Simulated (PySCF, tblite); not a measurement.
# C4H8OS: Lewis adducts

What do calculations give for the Lewis adducts of C4H8OS (`CCOC(C)=S`)?

Computed with tblite 0.8.0 and PySCF 2.14.0 and routines of our own; the level stands in each step. Atoms count from 0.

### 1 The system as given

14 atoms, charge 0, multiplicity 1; geometry from: start built from the parent or by distance geometry.

### 2 Optimising the geometry with GFN2-xTB

Job settings and geometry (Å):

```
{"job": {"kind": "relax", "xc": "GFN2-xTB", "basis": "xTB"}, "charge": 0, "multiplicity": 1}
C     -2.238800     0.398800    -0.347500
C     -1.152800    -0.572500    -0.065600
O      0.120300     0.144500    -0.017500
C      1.291400    -0.429900     0.227000
C      2.416700     0.538800     0.216100
S      1.490800    -2.072700     0.519000
H     -2.287200     1.197900     0.407300
H     -3.213800    -0.089900    -0.366300
H     -2.074600     0.892000    -1.305600
H     -1.116800    -1.345900    -0.822700
H     -1.323200    -1.047900     0.927500
H      3.290600     0.167900     0.741900
H      2.096000     1.484300     0.688000
H      2.700100     0.733700    -0.845900
```

The run is started by

```bash
> OMP_NUM_THREADS=1 python redox_run.py task.json out
```

One launch serves the whole session: the jobs run in the order shown.

The log of the run:

```text
step      E/eV     max force
  0    -542.69592    1.753
  1    -542.79544    0.357
  2    -542.80683    0.261
  3    -542.81824    0.342
  4    -542.82449    0.366
  5    -542.83272    0.224
  6    -542.83779    0.166
  7    -542.84228    0.190
  8    -542.84591    0.193
  9    -542.84887    0.142
 10    -542.85054    0.119
 11    -542.85148    0.084
 12    -542.85223    0.097
 13    -542.85301    0.088
 14    -542.85365    0.081
 15    -542.85404    0.058
 16    -542.85435    0.045
 17    -542.85473    0.068
 18    -542.85527    0.072
 19    -542.85586    0.076
 20    -542.85639    0.059
 21    -542.85688    0.065
 22    -542.85744    0.075
 23    -542.85811    0.072
 24    -542.85868    0.053
 25    -542.85898    0.033
 26    -542.85912    0.028
 27    -542.85921    0.024
 28    -542.85927    0.025
 29    -542.85931    0.015
 30    -542.85932    0.007
```

Relaxation path:

| step | energy from step 0 (eV) | largest force (eV/Å) |
| --- | --- | --- |
| 0 | 0.0000 | 1.7535 |
| 1 | -0.0995 | 0.3573 |
| 2 | -0.1109 | 0.2606 |
| 3 | -0.1223 | 0.3424 |
| 4 | -0.1286 | 0.3659 |
| 5 | -0.1368 | 0.2240 |
| 6 | -0.1419 | 0.1662 |
| 7 | -0.1464 | 0.1896 |
| 8 | -0.1500 | 0.1926 |
| 9 | -0.1530 | 0.1425 |
| 10 | -0.1546 | 0.1190 |
| 11 | -0.1556 | 0.0838 |
| 12 | -0.1563 | 0.0966 |
| 13 | -0.1571 | 0.0883 |
| 14 | -0.1577 | 0.0814 |
| 15 | -0.1581 | 0.0579 |
| 16 | -0.1584 | 0.0446 |
| 17 | -0.1588 | 0.0680 |
| 18 | -0.1594 | 0.0723 |
| 19 | -0.1599 | 0.0756 |
| 20 | -0.1605 | 0.0590 |
| 21 | -0.1610 | 0.0647 |
| 22 | -0.1615 | 0.0751 |
| 23 | -0.1622 | 0.0721 |
| 24 | -0.1628 | 0.0527 |
| 25 | -0.1631 | 0.0328 |
| 26 | -0.1632 | 0.0284 |
| 27 | -0.1633 | 0.0240 |
| 28 | -0.1634 | 0.0246 |
| 29 | -0.1634 | 0.0149 |
| 30 | -0.1634 | 0.0073 |

Distances of close pairs at the start and the end, largest changes first:

| bond | before (Å) | after (Å) | change (Å) |
| --- | --- | --- | --- |
| C3–S5 | 1.680 | 1.631 | -0.049 |
| C1–O2 | 1.462 | 1.424 | -0.038 |
| C0–C1 | 1.484 | 1.517 | +0.033 |
| C4–H13 | 1.116 | 1.090 | -0.026 |
| C1–H10 | 1.114 | 1.097 | -0.017 |
| C4–H12 | 1.104 | 1.088 | -0.016 |
| C1–H9 | 1.083 | 1.097 | +0.014 |
| C0–H6 | 1.100 | 1.087 | -0.013 |

The final coordinates are the input of the step that follows.

### 3 Harmonic vibrations with GFN2-xTB

Job settings and geometry (Å):

```
{"job": {"kind": "ir", "xc": "GFN2-xTB", "basis": "xTB"}, "charge": 0, "multiplicity": 1}
C     -2.260771     0.395915    -0.348384
C     -1.103361    -0.537604    -0.047865
O      0.094686     0.230705    -0.011114
C      1.235528    -0.391276     0.229955
C      2.416738     0.523977     0.212761
S      1.361383    -1.994965     0.500129
H     -2.326019     1.168139     0.413550
H     -3.188101    -0.168891    -0.363441
H     -2.117592     0.871708    -1.314941
H     -1.003571    -1.313715    -0.816452
H     -1.231974    -1.038666     0.919449
H      3.250346     0.066005     0.735961
H      2.159912     1.478759     0.666580
H      2.711440     0.708963    -0.820519
```

The log of the run:

```text
mode    cm-1     km/mol
  1      12.0      0.26
  2      61.7      0.35
  3     150.8      3.42
  4     165.7      4.49
  5     225.7      1.52
  6     294.6      4.60
  7     376.1      0.28
  8     473.0      6.01
  9     524.7      1.15
 10     767.7      5.83
 11     825.3      3.88
 12     910.5      3.83
 13     992.6     18.49
 14    1010.9      8.88
 15    1085.9     31.97
 16    1117.1      7.28
 17    1137.5     10.75
 18    1221.6    115.70
 19    1235.6      3.40
 20    1311.7    366.20
 21    1331.7    124.50
 22    1377.2     28.94
 23    1403.1      2.46
 24    1442.2      7.85
 25    1450.4      0.49
 26    1470.3      1.05
 27    1474.5      5.29
 28    1490.0      4.99
 29    2910.4     20.39
 30    2933.8     16.44
 31    2998.6      2.62
 32    3030.5      4.45
 33    3049.8     20.58
 34    3051.7     11.77
 35    3058.4     18.22
 36    3065.4      8.35
ZPE 295.709  H(298)-E 319.198  G(298)-E 209.469 kJ/mol  S 368.03 J/(mol K)
```

Which atoms move in the most intense modes:

| cm⁻¹ | km/mol | atoms |
| --- | --- | --- |
| 993 | 18.5 | H13 36 %, H12 25 %, C4 18 %, C3 13 % |
| 1086 | 32.0 | C1 39 %, C0 19 %, O2 16 % |
| 1222 | 115.7 | C3 67 %, C4 11 % |
| 1312 | 366.2 | C3 43 %, O2 15 %, H9 11 %, H10 11 % |
| 1332 | 124.5 | H10 23 %, H9 23 %, C3 23 %, C1 12 % |
| 1377 | 28.9 | H13 29 %, H12 27 %, H11 24 %, C4 20 % |
| 2910 | 20.4 | H10 48 %, H9 43 % |
| 3050 | 20.6 | H8 46 %, H6 45 % |

### 4 Optimising the geometry at PBE0-D3(BJ)/ma-def2-SVP

The job, as its differences from that of step 3:

```diff
@@ -1,2 +1,2 @@
-{"job": {"kind": "ir", "xc": "GFN2-xTB", "basis": "xTB"}, "charge": 0, "multiplicity": 1}
+{"job": {"xc": "PBE0", "basis": "ma-def2-SVP", "d3": "d3bj", "grid": 1, "kind": "geom"}, "charge": 0, "multiplicity": 1}
 C     -2.260771     0.395915    -0.348384
```

The log of the run:

```text
step   0  E = -629.96685374  max force = 0.015217
step   1  E = -629.96828955  max force = 0.002860
step   2  E = -629.96835834  max force = 0.000448
step   3  E = -629.96837250  max force = 0.000370
optimisation converged
```

It took 38 s on 1 thread of Intel Xeon Platinum 8259CL at 2.50GHz, shared host.

Along the way:

| step | energy from step 0 (eV) | largest force component (eV/Å) |
| --- | --- | --- |
| 0 | 0.0000 | 0.7825 |
| 1 | -0.0391 | 0.1471 |
| 2 | -0.0409 | 0.0230 |
| 3 | -0.0413 | 0.0190 |

Distances of close pairs at the start and the end, largest changes first:

| bond | before (Å) | after (Å) | change (Å) |
| --- | --- | --- | --- |
| C0–H7 | 1.086 | 1.100 | +0.014 |
| C0–H8 | 1.087 | 1.100 | +0.013 |
| C0–H6 | 1.087 | 1.100 | +0.013 |
| C4–H13 | 1.090 | 1.102 | +0.012 |
| C4–H12 | 1.088 | 1.100 | +0.012 |
| C3–S5 | 1.631 | 1.642 | +0.010 |
| C0–C1 | 1.517 | 1.507 | -0.010 |
| C4–H11 | 1.086 | 1.095 | +0.009 |

The next job starts from the end point, and lists it.

| at the end point | value |
| --- | --- |
| point group (found at 0.08 Å tolerance) | C1 |
| rotational constants (GHz, main isotopes) | 4.850, 1.806, 1.350 |
| dipole moment (D) | 2.67 |

### 5 Harmonic vibrations (C₄H₈OS): PBE0-D3(BJ)/ma-def2-SVP

Job settings and geometry (Å):

```
{"job": {"xc": "PBE0", "basis": "ma-def2-SVP", "d3": "d3bj", "grid": 2, "kind": "hessian"}, "charge": 0, "multiplicity": 1}
C     -2.222754     0.438625    -0.363818
C     -1.117829    -0.538560    -0.056310
O      0.111477     0.184135    -0.006051
C      1.242142    -0.445116     0.265215
C      2.398785     0.501666     0.219587
S      1.368441    -2.051783     0.577264
H     -2.294112     1.214273     0.412505
H     -3.184150    -0.093672    -0.406118
H     -2.060538     0.931440    -1.333479
H     -1.028888    -1.326860    -0.821751
H     -1.263447    -1.047858     0.910170
H      3.282340     0.057911     0.689925
H      2.135524     1.451900     0.707155
H      2.634003     0.726256    -0.833805
```

The log of the run:

```text
coarse grid: 12016 points
cycle   1  E = -629.8264207702  dE =  6.176e-01  |g| = 5.264e-01  |ddm| = 4.356e+00
cycle   2  E = -629.7547098222  dE =  7.171e-02  |g| = 7.832e-01  |ddm| = 1.675e+00
cycle   3  E = -629.8897963737  dE = -1.351e-01  |g| = 1.176e-01  |ddm| = 1.249e+00
cycle   4  E = -629.8929455020  dE = -3.149e-03  |g| = 4.983e-02  |ddm| = 2.543e-01
cycle   5  E = -629.8934892833  dE = -5.438e-04  |g| = 2.223e-02  |ddm| = 1.179e-01
cycle   6  E = -629.8936006380  dE = -1.114e-04  |g| = 2.862e-03  |ddm| = 2.794e-02
cycle   7  E = -629.8936024369  dE = -1.799e-06  |g| = 8.602e-04  |ddm| = 4.733e-03
final grid: 110768 points
cycle   8  E = -629.9683647336  dE = -1.721e-05  |g| = 1.133e-02  |ddm| = 5.446e-02
cycle   9  E = -629.9683301703  dE =  3.456e-05  |g| = 1.668e-02  |ddm| = 3.270e-02
cycle  10  E = -629.9683929712  dE = -6.280e-05  |g| = 1.938e-03  |ddm| = 2.330e-02
cycle  11  E = -629.9683939181  dE = -9.469e-07  |g| = 3.305e-04  |ddm| = 3.215e-03
cycle  12  E = -629.9683939353  dE = -1.722e-08  |g| = 1.707e-04  |ddm| = 6.192e-04
cycle  13  E = -629.9683939427  dE = -7.392e-09  |g| = 2.648e-05  |ddm| = 3.415e-04
cycle  14  E = -629.9683939429  dE = -2.040e-10  |g| = 5.719e-06  |ddm| = 8.843e-05
cycle  15  E = -629.9683939429  dE = -6.935e-12  |g| = 1.285e-06  |ddm| = 1.052e-05
converged SCF energy = -629.9683939429

mode    cm-1
  1      67.1
  2      81.6
  3     163.7
  4     186.9
  5     268.9
  6     323.2
  7     412.7
  8     540.1
  9     563.7
 10     754.0
 11     806.0
 12     900.1
 13    1008.8
 14    1014.3
 15    1109.7
 16    1127.6
 17    1165.0
 18    1281.0
 19    1286.3
 20    1335.2
 21    1375.2
 22    1386.1
 23    1422.9
 24    1446.1
 25    1450.4
 26    1456.9
 27    1468.9
 28    1490.3
 29    3064.9
 30    3068.4
 31    3071.8
 32    3127.1
 33    3153.3
 34    3169.4
 35    3171.7
 36    3215.9
ZPE 304.660  H(298)-E 327.029  G(298)-E 220.904 kJ/mol  S 355.94 J/(mol K)
```

Run time: 7.9 min. Hardware: 1 thread of Intel Xeon Platinum 8259CL at 2.50GHz, shared host; peak memory 2.2 GiB.

Zero-point energy 304.66 kJ/mol (xTB gave 295.71).

### 6 Harmonic vibrations (HO−): PBE0-D3(BJ)/ma-def2-SVP

Job settings and geometry (Å):

```
{"job": {"xc": "PBE0", "basis": "ma-def2-SVP", "d3": "d3bj", "grid": 2, "kind": "hessian"}, "charge": -1, "multiplicity": 1}
O     -0.080164    -0.301277     0.352455
H      0.085667     0.303806    -0.380751
```

The log of the run:

```text
coarse grid: 1712 points
cycle   1  E = -75.4321863696  dE =  1.836e-02  |g| = 9.497e-01  |ddm| = 1.085e+00
cycle   2  E = -74.3598602102  dE =  1.072e+00  |g| = 2.290e+00  |ddm| = 2.788e+00
cycle   3  E = -75.6387766820  dE = -1.279e+00  |g| = 7.132e-02  |ddm| = 2.139e+00
cycle   4  E = -75.6403299250  dE = -1.553e-03  |g| = 1.482e-02  |ddm| = 8.976e-02
cycle   5  E = -75.6403685805  dE = -3.866e-05  |g| = 3.336e-03  |ddm| = 1.491e-02
cycle   6  E = -75.6403705754  dE = -1.995e-06  |g| = 6.823e-04  |ddm| = 1.775e-03
final grid: 16584 points
cycle   7  E = -75.6557259162  dE =  1.002e-06  |g| = 6.534e-03  |ddm| = 8.235e-03
cycle   8  E = -75.6556997314  dE =  2.618e-05  |g| = 1.316e-02  |ddm| = 1.335e-02
cycle   9  E = -75.6557344502  dE = -3.472e-05  |g| = 6.686e-05  |ddm| = 9.132e-03
cycle  10  E = -75.6557344514  dE = -1.223e-09  |g| = 1.914e-05  |ddm| = 9.229e-05
cycle  11  E = -75.6557344515  dE = -8.293e-11  |g| = 1.696e-06  |ddm| = 2.461e-05
converged SCF energy = -75.6557344515

mode    cm-1
  1    3835.8
ZPE 22.943  H(298)-E 31.619  G(298)-E -19.762 kJ/mol  S 172.33 J/(mol K)
```

Run time: 1.2 s. Hardware: 1 thread of Intel Xeon Platinum 8259CL at 2.50GHz, shared host.

Zero-point energy 22.94 kJ/mol (xTB gave 20.32).

### 7 Single point (C₄H₈OS): wB97X-D3(BJ)/ma-def2-TZVP

Geometry: PBE0-D3(BJ)/ma-def2-SVP.

Job settings and geometry (Å):

```
{"job": {"kind": "sp", "xc": "wB97X", "basis": "ma-def2-TZVP", "d3": "d3bj", "grid": 2}, "charge": 0, "multiplicity": 1}
C     -2.222754     0.438625    -0.363818
C     -1.117829    -0.538560    -0.056310
O      0.111477     0.184135    -0.006051
C      1.242142    -0.445116     0.265215
C      2.398785     0.501666     0.219587
S      1.368441    -2.051783     0.577264
H     -2.294112     1.214273     0.412505
H     -3.184150    -0.093672    -0.406118
H     -2.060538     0.931440    -1.333479
H     -1.028888    -1.326860    -0.821751
H     -1.263447    -1.047858     0.910170
H      3.282340     0.057911     0.689925
H      2.135524     1.451900     0.707155
H      2.634003     0.726256    -0.833805
```

The log of the run:

```text
coarse grid: 12016 points
cycle   1  E = -630.7666447536  dE =  8.841e-01  |g| = 6.439e-01  |ddm| = 2.632e+00
cycle   2  E = -630.7679896989  dE = -1.345e-03  |g| = 7.244e-01  |ddm| = 9.996e-01
cycle   3  E = -630.8699083325  dE = -1.019e-01  |g| = 4.995e-02  |ddm| = 4.661e-01
cycle   4  E = -630.8705861005  dE = -6.778e-04  |g| = 2.737e-02  |ddm| = 1.059e-01
cycle   5  E = -630.8707924398  dE = -2.063e-04  |g| = 7.161e-03  |ddm| = 4.791e-02
cycle   6  E = -630.8708153524  dE = -2.291e-05  |g| = 4.027e-03  |ddm| = 2.353e-02
cycle   7  E = -630.8708203856  dE = -5.033e-06  |g| = 1.339e-03  |ddm| = 9.135e-03
final grid: 110768 points
cycle   8  E = -630.8644486100  dE = -5.221e-05  |g| = 6.369e-03  |ddm| = 6.430e-02
cycle   9  E = -630.8644479959  dE =  6.141e-07  |g| = 6.854e-03  |ddm| = 8.613e-03
cycle  10  E = -630.8644553908  dE = -7.395e-06  |g| = 6.704e-04  |ddm| = 3.126e-03
cycle  11  E = -630.8644554928  dE = -1.019e-07  |g| = 2.667e-04  |ddm| = 1.042e-03
cycle  12  E = -630.8644555239  dE = -3.110e-08  |g| = 1.055e-04  |ddm| = 4.593e-04
cycle  13  E = -630.8644555293  dE = -5.465e-09  |g| = 4.419e-05  |ddm| = 2.774e-04
converged SCF energy = -630.8644555293
```

Run time: 32 s. Hardware: 1 thread of Intel Xeon Platinum 8259CL at 2.50GHz, shared host; peak memory 1.1 GiB.

The fields below are evaluated on a grid from the run's orbitals.

Frontier orbitals at wB97X/ma-def2-TZVP, with the share of their density that lies nearest to each atom:

| orbital | energy (eV) | lies on |
| --- | --- | --- |
| HOMO | -8.85 | S5 82 % |
| LUMO | 0.83 | C3 40 %; S5 34 %; O2 10 % |

ELF in a plane through or near 8 of the atoms.

Values, 10 rows by 14 columns:
```
0.00 0.00 0.00 0.00 0.00 0.00 0.00 0.00 0.00 0.00 0.00 0.00 0.00 0.00
0.00 0.00 0.00 0.04 0.27 0.33 0.45 0.15 0.00 0.00 0.00 0.00 0.00 0.00
0.00 0.00 0.01 0.62 0.93 0.38 0.93 0.50 0.01 0.00 0.00 0.00 0.00 0.00
0.00 0.00 0.00 0.13 0.80 0.16 0.64 0.05 0.45 0.09 0.00 0.01 0.00 0.00
0.00 0.00 0.60 0.66 0.12 0.48 0.48 0.34 0.28 0.30 0.71 0.98 0.05 0.00
0.00 0.01 0.93 0.98 0.50 0.87 0.69 0.62 0.63 0.23 0.97 0.99 0.26 0.00
0.00 0.00 0.04 0.23 0.75 0.44 0.25 0.60 0.08 0.68 0.38 0.08 0.00 0.00
0.00 0.00 0.00 0.03 0.32 0.21 0.00 0.01 0.01 0.08 0.04 0.00 0.00 0.00
0.00 0.00 0.00 0.00 0.00 0.00 0.00 0.00 0.00 0.00 0.00 0.00 0.00 0.00
0.00 0.00 0.00 0.00 0.00 0.00 0.00 0.00 0.00 0.00 0.00 0.00 0.00 0.00
```
The map spans 11.9 Å across and 9.4 Å up, centred on the molecule. Atoms in the plane (x, y in Å): C0 (2.2, -0.5), C1 (1.1, 0.5), O2 (-0.1, -0.2), C3 (-1.3, 0.5), C4 (-2.4, -0.5), S5 (-1.4, 2.1), H7 (3.2, 0.0), H11 (-3.3, 0.0).

On the surface of density 0.002 e/bohr³ the electrostatic potential runs from -1.17 V near S5 to 0.96 V near H13.

### 8 Relaxing the molecule with GFN2-xTB

This step treats C₄H₉OS−, `CCO[C@H](C)[S-]`.

Job settings and geometry (Å):

```
{"job": {"kind": "relax", "xc": "GFN2-xTB", "basis": "xTB"}, "charge": -1, "multiplicity": 1}
C     -2.206500     0.432500    -0.369100
C     -1.128600    -0.529900    -0.079300
O      0.128900     0.176500    -0.002900
C      1.239600    -0.430500     0.244600
C      2.395600     0.497800     0.230900
S      1.357400    -2.053500     0.568500
H     -2.293700     1.220100     0.401500
H     -3.172700    -0.084700    -0.401100
H     -2.051500     0.924600    -1.334700
H     -1.038200    -1.329500    -0.816400
H     -1.270400    -1.051800     0.903300
H      3.273900     0.051200     0.689800
H      2.124400     1.454200     0.723800
H      2.641400     0.724300    -0.842700
H      1.279300    -0.542900     1.361300
```

The log of the run:

```text
step      E/eV     max force
  0    -559.26672    8.280
  1    -560.92285    3.746
  2    -561.51409    2.743
  3    -561.81029    1.547
  4    -561.98634    1.731
  5    -562.12589    1.572
  6    -562.22328    0.936
  7    -562.27788    0.778
  8    -562.31669    0.653
  9    -562.36425    0.598
 10    -562.39418    0.457
 11    -562.41116    0.335
 12    -562.42272    0.253
 13    -562.43157    0.262
 14    -562.43756    0.199
 15    -562.44155    0.131
 16    -562.44394    0.119
 17    -562.44594    0.132
 18    -562.44770    0.125
 19    -562.44891    0.071
 20    -562.44959    0.064
 21    -562.45015    0.073
 22    -562.45095    0.093
 23    -562.45213    0.115
 24    -562.45363    0.134
 25    -562.45531    0.139
 26    -562.45723    0.151
 27    -562.45964    0.158
 28    -562.46242    0.148
 29    -562.46464    0.131
 30    -562.46598    0.088
 31    -562.46690    0.097
 32    -562.46774    0.083
 33    -562.46856    0.066
 34    -562.46917    0.055
 35    -562.46956    0.050
 36    -562.46988    0.048
 37    -562.47023    0.053
 38    -562.47059    0.053
 39    -562.47099    0.060
 40    -562.47146    0.069
 41    -562.47210    0.063
 42    -562.47285    0.069
 43    -562.47353    0.058
 44    -562.47406    0.051
 45    -562.47457    0.062
 46    -562.47524    0.077
 47    -562.47618    0.102
 48    -562.47736    0.103
 49    -562.47869    0.090
 50    -562.48017    0.098
 51    -562.48186    0.105
 52    -562.48364    0.108
 53    -562.48507    0.076
 54    -562.48598    0.058
 55    -562.48634    0.097
 56    -562.48696    0.073
 57    -562.48740    0.049
 58    -562.48815    0.046
 59    -562.48845    0.043
 60    -562.48879    0.042
 61    -562.48903    0.035
 62    -562.48927    0.035
 63    -562.48949    0.037
 64    -562.48975    0.039
 65    -562.49001    0.039
 66    -562.49023    0.047
 67    -562.49049    0.053
 68    -562.49088    0.061
 69    -562.49155    0.064
 70    -562.49255    0.075
 71    -562.49360    0.101
 72    -562.49456    0.113
 73    -562.49563    0.109
 74    -562.49676    0.087
 75    -562.49775    0.074
 76    -562.49843    0.056
 77    -562.49888    0.077
 78    -562.49922    0.060
 79    -562.49959    0.057
 80    -562.49994    0.026
 81    -562.50004    0.017
 82    -562.50008    0.014
 83    -562.50010    0.012
 84    -562.50014    0.008
```

Relaxation path: (not every step is listed)

| step | energy from step 0 (eV) | largest force (eV/Å) |
| --- | --- | --- |
| 0 | 0.0000 | 8.2798 |
| 1 | -1.6561 | 3.7464 |
| 2 | -2.2474 | 2.7432 |
| 3 | -2.5436 | 1.5467 |
| 4 | -2.7196 | 1.7313 |
| 5 | -2.8592 | 1.5716 |
| 6 | -2.9566 | 0.9357 |
| 7 | -3.0112 | 0.7779 |
| 8 | -3.0500 | 0.6529 |
| 15 | -3.1748 | 0.1311 |
| 22 | -3.1842 | 0.0930 |
| 29 | -3.1979 | 0.1313 |
| 36 | -3.2032 | 0.0475 |
| 43 | -3.2068 | 0.0581 |
| 50 | -3.2135 | 0.0984 |
| 57 | -3.2207 | 0.0490 |
| 64 | -3.2230 | 0.0394 |
| 71 | -3.2269 | 0.1012 |
| 78 | -3.2325 | 0.0605 |
| 79 | -3.2329 | 0.0566 |
| 80 | -3.2332 | 0.0259 |
| 81 | -3.2333 | 0.0167 |
| 82 | -3.2334 | 0.0143 |
| 83 | -3.2334 | 0.0121 |
| 84 | -3.2334 | 0.0079 |

Distances of close pairs at the start and the end, largest changes first:

| bond | before (Å) | after (Å) | change (Å) |
| --- | --- | --- | --- |
| O2–C3 | 1.290 | 1.437 | +0.147 |
| C3–S5 | 1.659 | 1.788 | +0.129 |
| C0–C1 | 1.474 | 1.521 | +0.047 |
| C1–O2 | 1.444 | 1.401 | -0.044 |
| C3–C4 | 1.483 | 1.525 | +0.042 |
| C4–H13 | 1.124 | 1.088 | -0.037 |
| C4–H12 | 1.110 | 1.092 | -0.017 |
| C0–H6 | 1.105 | 1.089 | -0.016 |

The end geometry stands in the next job.

### 9 Infrared spectrum with GFN2-xTB

Job settings and geometry (Å):

```
{"job": {"kind": "ir", "xc": "GFN2-xTB", "basis": "xTB"}, "charge": -1, "multiplicity": 1}
C     -2.231880     0.366626    -0.488913
C     -1.112349    -0.403880     0.194131
O      0.071619     0.342776     0.146049
C      1.231723    -0.441375     0.468056
C      2.429873     0.481118     0.273171
S      1.406985    -1.948368    -0.478987
H     -2.387753     1.323733     0.006792
H     -3.155149    -0.208999    -0.453392
H     -1.964228     0.554457    -1.525496
H     -0.936041    -1.369794    -0.308206
H     -1.383825    -0.614039     1.248170
H      3.336460    -0.039495     0.573505
H      2.316953     1.394989     0.860610
H      2.504418     0.739634    -0.780765
H      1.152101    -0.718868     1.542765
```

The log of the run:

```text
mode    cm-1     km/mol
  1      63.8      7.09
  2     107.9      7.32
  3     172.2      7.45
  4     183.6      0.23
  5     219.1      5.94
  6     278.1      8.63
  7     346.3      2.02
  8     445.2      2.48
  9     465.9      1.75
 10     686.8      3.60
 11     832.6      5.35
 12     848.1     65.15
 13     946.4     13.60
 14    1007.9     19.75
 15    1064.2     78.39
 16    1070.4      7.29
 17    1103.3     56.16
 18    1149.5     36.20
 19    1165.6     46.88
 20    1243.2     39.70
 21    1266.7     85.27
 22    1299.3     36.53
 23    1343.5     10.12
 24    1377.0      1.70
 25    1388.3      1.33
 26    1483.8      0.63
 27    1486.6      1.05
 28    1487.5      4.25
 29    1494.7      0.19
 30    1505.6      0.63
 31    2675.2    132.72
 32    2759.1    132.07
 33    2824.3     45.96
 34    2947.9    116.54
 35    3008.7     64.43
 36    3011.8     62.35
 37    3023.6     45.18
 38    3027.1     25.40
 39    3040.1     33.45
ZPE 322.100  H(298)-E 345.475  G(298)-E 237.492 kJ/mol  S 362.18 J/(mol K)
```

The strongest bands and the atoms that carry them (share of the mass-weighted mode):

| cm⁻¹ | km/mol | atoms |
| --- | --- | --- |
| 848 | 65.2 | O2 28 %, C3 20 %, H11 14 % |
| 1064 | 78.4 | C3 33 %, H11 20 %, C4 19 %, H12 13 % |
| 1267 | 85.3 | H14 73 %, C3 13 % |
| 2675 | 132.7 | H14 93 % |
| 2759 | 132.1 | H10 88 % |
| 2948 | 116.5 | H12 93 % |
| 3009 | 64.4 | H6 75 %, H7 16 % |
| 3012 | 62.4 | H7 78 %, H6 17 % |

(Continued in part 2 of 3.)
